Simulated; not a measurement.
A nudged elastic band was laid between two geometries of C₂H₄Li (7 atoms, charge 0, multiplicity 2).

Level of theory: UKS PBE0-D4/def2-SVP.

* movable images: 5
* climbing image: yes
* spring: 5.0 eV/Å²
* optimiser: quadratic models (default)
* start path: through a guess of the saddle point
* force threshold: 0.05 eV/Å
* iteration limit: 60
* end points: relaxed

First end point:

```xyz
7
Properties=species:S:1:pos:R:3
Li -2.326 -0.100 0.693
C 0.119 -0.079 -0.720
C 0.647 0.112 0.493
H -0.021 -1.082 -1.135
H -0.167 0.761 -1.361
H 0.801 1.116 0.902
H 0.947 -0.728 1.128
```

Last end point:

```xyz
7
Properties=species:S:1:pos:R:3
Li -2.349 -0.107 0.649
C 0.109 -0.078 -0.706
C 0.662 0.113 0.496
H -0.038 -1.081 -1.119
H -0.185 0.762 -1.345
H 0.974 -0.726 1.125
H 0.827 1.117 0.899
```

(1) Which bonds break or form, and what moves?

(2) Give the energies along the band, and the barrier.

(3) What is the geometry of the highest image?

(4) What are the harmonic wavenumbers there?

Results:

(1) No bond is made or broken. The dihedral H5–C2–C3–H7 goes from -179 to 1°. The two ends are copies of one structure, up to a mirror image or an exchange of like atoms.

(2) The run converged. The highest image is number 3 of 0 to 6, 24.7 kcal/mol above the ends, which have the same energy within 2 meV. A vibrational analysis at the climbing image gives one clearly imaginary mode, 468i cm⁻¹: a first-order saddle point.

```json
{"image": "0", "path coordinate (Å)": "0.00", "energy (kcal/mol)": "0.0", "dihedral H5–C2–C3–H7 (°)": "-179"}
{"image": "1", "path coordinate (Å)": "0.79", "energy (kcal/mol)": "2.1", "dihedral H5–C2–C3–H7 (°)": "-167"}
{"image": "2", "path coordinate (Å)": "1.58", "energy (kcal/mol)": "19.5", "dihedral H5–C2–C3–H7 (°)": "-98"}
{"image": "3", "path coordinate (Å)": "2.37", "energy (kcal/mol)": "24.7", "dihedral H5–C2–C3–H7 (°)": "-55"}
{"image": "4", "path coordinate (Å)": "3.15", "energy (kcal/mol)": "19.7", "dihedral H5–C2–C3–H7 (°)": "-21"}
{"image": "5", "path coordinate (Å)": "3.92", "energy (kcal/mol)": "2.5", "dihedral H5–C2–C3–H7 (°)": "-7"}
{"image": "6", "path coordinate (Å)": "4.70", "energy (kcal/mol)": "0.0", "dihedral H5–C2–C3–H7 (°)": "1"}
```

(3) 
```xyz
7
Properties=species:S:1:pos:R:3:forces:R:3
Li -2.236 0.267 0.037 0.00 0.00 0.00
C -0.348 -0.098 -0.456 0.00 0.00 0.00
C 0.686 0.101 0.595 0.00 0.00 0.00
H -0.253 -1.135 -0.857 0.00 0.00 0.00
H -0.065 0.506 -1.352 0.00 0.00 0.00
H 0.457 0.435 1.618 0.00 0.00 0.00
H 1.759 -0.076 0.415 0.00 0.00 0.00
```

(4) 468i, 174, 337, 481, 614, 898, 1028, 1093, 1107, 1381, 1470, 2922, 2934, 3068, 3150 cm⁻¹.

Time of the run: 110 s on 1 CPU thread of a shared host.
